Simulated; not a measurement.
A made-up structure of C₃H₄N (charge -1), singlet:

```csv
atom,x (Å),y (Å),z (Å)
C1,-0.5153,1.1207,-0.0657
C2,0.5553,0.2857,0.0170
C3,0.6374,-0.9645,0.6984
N4,0.0997,-2.0811,0.3611
H5,-1.4757,0.8370,0.3552
H6,-0.4210,2.1377,-0.4361
H7,0.5430,-2.9490,0.6622
H8,-0.3916,-1.9828,-0.5577
```

It is relaxed with PBE-D4/def2-SVPD and then PBE0-D4/def2-TZVPD. Atoms count as bonded within 1.22 times the sum of their covalent radii (H–H: 0.88 Å). The end point is not checked to be a true minimum.

Does its bonding change? (Judge from chemistry; the calculation decides.)

The calculation gives: No: no bond forms or breaks.

Where it ends: The first stage lowers the energy by 1.13 eV in 19 steps. It ends as C₃H₄N ([CH2][C][C][NH2]), total charge -1:
C1  (-0.609, 1.279, 0.038)
C2  (-0.094, 0.088, 0.373)
C3  (0.458, -0.999, 0.768)
N4  (0.170, -2.297, 0.301)
H5  (-1.496, 1.689, 0.526)
H6  (-0.153, 1.920, -0.719)
H7  (0.947, -2.930, 0.400)
H8  (-0.192, -2.346, -0.652)
(Å)

Labels in which every atom is bracketed show which atoms are joined, not bond orders.

For scale, one of the runs: PBE0-D4/def2-TZVPD relaxation, 184 basis functions, launched by `dft run in.yaml --threads 2 --pin off --events-out ev --progress --plain --max-ram 4352MiB`. Hardware: 2 CPU threads of an Arm Neoverse V2, shared host. Wall time about 38 s.
